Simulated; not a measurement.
What each rung costs, and what it gives

The pair of C2H4 (SMILES C=C, atoms 1–6) and C2H6OS (SMILES CS(C)=O, atoms 7–16), both closed shells, in one local arrangement (a lower one may exist), relaxed at PBE0-D4/def2-TZVP:

```
16
angstrom
C 0.0224 0.8410 -2.5012
C 0.0420 -0.4462 -2.1891
H -0.6930 1.2522 -3.2058
H 0.7357 1.5379 -2.0720
H 0.7572 -0.8534 -1.4804
H -0.6649 -1.1403 -2.6336
C 0.5639 1.1039 1.4997
S 0.7586 -0.6526 1.8317
C -0.9425 -1.1141 1.4733
O 1.5974 -1.2071 0.7401
H 1.5521 1.5529 1.5990
H 0.1884 1.2381 0.4840
H -0.1157 1.5426 2.2324
H -1.1970 -0.7994 0.4600
H -1.6077 -0.6556 2.2071
H -0.9969 -2.1997 1.5548
```

Interaction energies are counterpoise-corrected; the time is that of the whole pair.

Basis: as named in each row; cores frozen in the correlated methods. B3LYP uses VWN-RPA correlation. Extrapolation: Hartree–Fock as exp(−7.88 √X), correlation as X^−2.97.

Times are rough, for one single point on 2 threads of a shared host (AMD EPYC 7R13), with one NVIDIA H100 (or a share of it) where marked.

The estimate by CCSD(T) at an estimated basis limit (MP2 extrapolated from triple and quadruple zeta, plus CCSD(T) − MP2 in triple zeta) is -2.98 kcal/mol.

| method | basis | time (s) | interaction energy (kcal/mol) | method less estimate |
| --- | --- | --- | --- | --- |
| HF | STO-3G | under 1 | 0.36 | 3.33 |
| PBE-D4 | STO-3G | 1 | -2.75 | 0.23 |
| SPW92 | def2-SVP | 2 | -4.39 | -1.41 |
| PBE-D4 | def2-TZVPPD | 2 (H100) | -3.18 | -0.20 |
| B3LYP-D4 | 6-31G | 2 | -3.63 | -0.65 |
| PBE0-D4 | def2-TZVPPD | 2 (H100) | -3.25 | -0.27 |
| PBE-D4 | def2-SVP | 3 | -3.22 | -0.24 |
| r2SCAN-D4 | def2-TZVPPD | 3 (H100) | -2.86 | 0.12 |
| B3LYP-D4 | def2-TZVPPD | 3 (H100) | -3.08 | -0.11 |
| PBE0-D4 | def2-SVP | 3 | -3.34 | -0.36 |
| BLYP-D4 | def2-TZVPPD | 3 (H100) | -2.76 | 0.22 |
| CCSD(T) | def2-SVP | 4 (H100) | -1.29 | 1.69 |
| wB97X-V | def2-TZVPPD | 4 (H100) | -3.00 | -0.02 |
| HSE06-D4 | def2-TZVPPD | 4 (H100) | -3.23 | -0.25 |
| revPBE-D4 | def2-TZVPPD | 4 (H100) | -2.74 | 0.24 |
| wB97M-V | def2-TZVPPD | 4 (H100) | -2.94 | 0.04 |
| B2PLYP | def2-TZVPPD | 5 (H100) | -1.48 | 1.50 |
| B97M-V | def2-TZVPPD | 6 (H100) | -2.95 | 0.03 |
| MP2 | def2-QZVPPD | 7 (H100) | -2.94 | 0.04 |
| wB97M-V | def2-SVP | 10 | -2.84 | 0.14 |
| CCSD(T) | def2-TZVPPD | 21 (H100) | -2.65 | 0.33 |

T1 diagnostic: at most 0.015.
